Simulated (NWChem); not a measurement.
**acetic acid (C2H4O2) in NWChem**

SMILES: OC(C)=O
```xyz
8

C      1.3480     0.3505     0.0000
C     -0.0703    -0.1359     0.0000
O     -0.9451     0.8829     0.0000
O     -0.4204    -1.2855     0.0000
H      2.0306    -0.5058     0.0000
H      1.5274     0.9785    -0.8848
H      1.5274     0.9785     0.8848
H     -1.8277     0.4815     0.0000
```
Charge 0, spin multiplicity 1.

Everything below was run with NWChem. Structure: optimised with PBE0/def2-SVP, a minimum by its harmonic frequencies. It is one conformer; others weren't searched.

Symmetry labels belong to the abelian group Cs used in the runs, with the axes of the coordinates shown.

Question: List the lowest 6 singlet excitations that CIS/def2-SVP gives, with oscillator strengths.

Answer: 
| state | symmetry | energy (eV) | wavelength (nm) | f |
|---|---|---|---|---|
| 1 | a" | 6.89 | 180 | 0.003 |
| 2 | a' | 10.21 | 121 | 0.205 |
| 3 | a" | 10.77 | 115 | 0.002 |
| 4 | a" | 10.95 | 113 | 0.000 |
| 5 | a' | 11.40 | 109 | 0.092 |
| 6 | a' | 12.41 | 100 | 0.123 |
